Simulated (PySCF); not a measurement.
Bonds (- single, = double, # triple, : aromatic): C1-C2 1.494 Å, C2=C3 1.311 Å, C3-C4 1.471 Å, C4-C5 1.511 Å, C5-F6 1.370 Å, C5-C3 1.462 Å. C1 carries H7, H8, H9; C2 carries H10; C4 carries H11, H12; C5 carries H13. Stereochemistry as in C/C=C1\C[C@H]1F. H11 is cis to F6 on the ring; H12 is trans to F6 on the ring.

PySCF 2.14 calculation with NMR shieldings at PBE0/pcSseg-1/GIAO and GFN2-xTB structure; equivalent nuclei averaged, non-relativistic, one computed conformer, in vacuum.

Scale: TMS for 13C, 1H; 19F against CFCl3 (reference shieldings calculated alike).

```tsv
atoms	nucleus	count	δ (ppm)
C2	13C	1	130.2
F6	19F	1	-227.2
H13	1H	1	4.96
H7/H8/H9	1H	3	?
C4	13C	1	13.1
H12	1H	1	1.31
C3	13C	1	128.8
C1	13C	1	21.2
H10	1H	1	6.75
H11	1H	1	?
C5	13C	1	?
```

Fill in the missing shifts.

## Answers


- C5: 70.8 ppm, three-membered-ring carbon; pulled downfield by the heteroatom
- H7/H8/H9: 2.07 ppm, hydrogen on an allylic methyl carbon; allylic position
- H11: 1.51 ppm, hydrogen on a three-membered-ring carbon; cyclopropane-type protons are shielded by the ring

Shifts are as computed. Against solution values, carbons near 30 ppm lie about +3 ppm off and those near 130 ppm about +5 ppm (rms about the fit 2.1 ppm; single classes can miss by 10 ppm). Of 1328 compounds with measured shifts, 309 miss one by over three times the rms of a fit or turn the order of signals round; such compounds aren't used in these exercises. Signals without a measured value on file couldn't be tested in this way; 1H shifts scatter by 0.2 ppm about their fit, and single ones miss by 0.5 ppm. Unscaled 19F shifts against computed CFCl3 carry errors that often reach 10 to 50 ppm.

The PBE0/pcSseg-1 NMR shielding run behind this (13 atoms in its input) took 20 s of wall time on one thread of Arm Neoverse N1, with a peak memory of 0.66 GiB. The host was shared, so the time is rough.
